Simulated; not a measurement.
# C3H4OS: rigid torsion scan, by script

Aim: a rigid torsion scan, for C3H4OS, run from a script.

Program: an electronic-structure code, driven from Python. Level of theory: B3LYP/6-31G*. These are calculated values, not measurements.

## 1. Starting point

Bond lengths: C1–C2 1.263 Å, C2–O3 1.360 Å, O3–C4 1.353 Å, C4–S5 1.873 Å, C1–H6 1.001 Å, C4–H7 1.072 Å, C4–H8 1.090 Å, S5–H9 1.396 Å. Angles: C1–C2–O3 179.0°, C2–C1–H6 175.9°, C2–O3–C4 108.0°, O3–C4–S5 108.5°, O3–C4–H7 114.9°, O3–C4–H8 111.9°, S5–C4–H7 106.1°, S5–C4–H8 105.0°, H7–C4–H8 109.7°, C4–S5–H9 95.3°.

No structure file is read: the coordinates are typed or built in the script.

## 2. The code

Input file c3h4os.py:

```python
# -*- coding: utf-8 -*-
"""Energy of C3H4OS as one group turns about a bond."""

import dft
from ase import Atoms

atoms = Atoms(["C", "C", "O", "C", "S", "H", "H", "H", "H"], positions=[
    (2.4533, -0.2366, 0.4),
    (1.2624, 0.182, 0.4307),
    (-0.0259, 0.6144, 0.478),
    (-0.7238, -0.0435, -0.4767),
    (-2.5068, 0.5279, -0.4113),
    (3.4177, -0.5028, 0.3548),
    (-0.3913, 0.1327, -1.4806),
    (-0.7637, -1.1159, -0.2851),
    (-2.6333, 0.3954, 0.9731),
])

# relax first, so that the scan starts from a minimum
first = dft.Crystal.molecule_from_ase(atoms).calculation()
first = first.basis(gaussian="6-31G*")
first = first.functional("b3lyp")
first = first.relax(force_tolerance=0.02, max_steps=80)
atoms.positions = first.run(threads=1, pin="off").report["positions_ang"]

start = atoms.get_dihedral(4, 3, 2, 1)
energies = {}
for turn in range(0, 360, 40):
    turned = atoms.copy()
    turned.set_dihedral(4, 3, 2, 1, start + turn, indices=[0, 1, 2, 5])
    setup = (
        dft.Crystal.molecule_from_ase(turned).calculation()
        .basis(gaussian="6-31G*")
        .functional("b3lyp")
    )
    energies[round((start + turn) % 360)] = setup.run(threads=1, pin="off").report["free_energy_ev"]
floor = min(energies.values())
print("dihedral S4-C3-O2-C1 (deg)   E - E(min) (kcal/mol)")
for angle, e in sorted(energies.items()):
    print(f"{angle:8d} {23.060548 * (e - floor):14.3f}  " + "#" * int(30 * (e - floor) / max(max(energies.values()) - floor, 1e-9)))
```

## 3. What the engine is handed

The package turns the script's settings into the engine's input (first run):

```yaml
crystal:
  periodic: [false, false, false]
  atoms:
    - { symbol: C, position_ang: [2.4533, -0.2366, 0.4] }
    - { symbol: C, position_ang: [1.2624, 0.182, 0.4307] }
    - { symbol: O, position_ang: [-0.0259, 0.6144, 0.478] }
    - { symbol: C, position_ang: [-0.7238, -0.0435, -0.4767] }
    - { symbol: S, position_ang: [-2.5068, 0.5279, -0.4113] }
    - { symbol: H, position_ang: [3.4177, -0.5028, 0.3548] }
    - { symbol: H, position_ang: [-0.3913, 0.1327, -1.4806] }
    - { symbol: H, position_ang: [-0.7637, -1.1159, -0.2851] }
    - { symbol: H, position_ang: [-2.6333, 0.3954, 0.9731] }
basis:
  gaussian:
    orbitals: "6-31G*"
hamiltonian:
  xc: b3lyp
relax:
  f_tol: 0.02
  max_steps: 80
```

## 4. Launch

Run with:

```sh
python c3h4os.py
```

What it wrote:

```text
dihedral S4-C3-O2-C1 (deg)   E - E(min) (kcal/mol)
      18          8.382  ##############################
      58          1.029  ###
      98          0.271
     138          0.698  ##
     178          0.000
     218          0.823  ##
     258          0.699  ##
     298          0.657  ##
     338          7.374  ##########################
```

Wall time 60 s (1 thread of Arm Neoverse V1, shared host); peak memory 0.24 GiB.

## 5. Path of the relaxation of run 0

Step by step:

```csv
step,E - E(step 1) (eV),largest force component (eV/Å)
1,0.0000,8.1728
2,-0.4830,1.7931
3,-0.5639,0.8502
4,-0.5539,0.6127
5,-0.5854,0.1915
6,-0.5882,0.0679
7,-0.5889,0.0580
8,-0.5891,0.0121
```

Step 1 is the start. Step 4 was tried and not accepted.

Before: Bond lengths: C1–C2 1.263 Å, C2–O3 1.360 Å, O3–C4 1.353 Å, C4–S5 1.873 Å, C1–H6 1.001 Å, C4–H7 1.072 Å, C4–H8 1.090 Å, S5–H9 1.396 Å. Angles: C1–C2–O3 179.0°, C2–C1–H6 175.9°, C2–O3–C4 108.0°, O3–C4–S5 108.5°, O3–C4–H7 114.9°, O3–C4–H8 111.9°, S5–C4–H7 106.1°, S5–C4–H8 105.0°, H7–C4–H8 109.7°, C4–S5–H9 95.3°.

After: Bond lengths: C1–C2 1.207 Å, C2–O3 1.310 Å, O3–C4 1.454 Å, C4–S5 1.807 Å, C1–H6 1.064 Å, C4–H7 1.094 Å, C4–H8 1.093 Å, S5–H9 1.350 Å. Angles: C1–C2–O3 179.6°, C2–C1–H6 178.2°, C2–O3–C4 113.3°, O3–C4–S5 110.2°, O3–C4–H7 109.3°, O3–C4–H8 108.8°, S5–C4–H7 107.1°, S5–C4–H8 111.8°, H7–C4–H8 109.7°, C4–S5–H9 96.3°.

Run 0 is this relaxation; the runs after it count from 1.

## 6. What each run gave

One row for each of the 9 runs:

| run | turn (°) | energy from run 1 (eV) | SCF cycles | CPU time (s) |
| --- | --- | --- | --- | --- |
| 1 | 0 | 0.0000 | 18 | 2.7 |
| 2 | 40 | 0.0357 | 17 | 2.6 |
| 3 | 80 | 0.0303 | 18 | 2.7 |
| 4 | 120 | 0.0285 | 18 | 2.8 |
| 5 | 160 | 0.3197 | 18 | 2.8 |
| 6 | 200 | 0.3635 | 18 | 2.8 |
| 7 | 240 | 0.0446 | 17 | 2.7 |
| 8 | 280 | 0.0117 | 18 | 2.7 |
| 9 | 320 | 0.0302 | 17 | 2.7 |

## 7. Results

| quantity | value |
| --- | --- |
| runs compared | 9 |
| range of energy | 0.363 eV |
| lowest point, turn (°) | 0 |

The lowest point lies at a turn of 0°, the highest 0.363 eV (35.1 kJ/mol) above it at 200°. The grid can miss the true lowest and highest points, and the rest of the molecule is held rigid. Run 0: The relaxation took 6 moves; the largest shift is 0.253 Å, of atom 9 (H). Reading the output:
- The scan is rigid and the energies are electronic, in a modest basis. With rigid groups the curve can differ much from the relaxed path, the start wasn't checked as a minimum of this torsion, and equivalent turns needn't return to the same energy.
- b3lyp holds the VWN-RPA fit, as in Gaussian; the form of ORCA and Turbomole is b3lyp5.
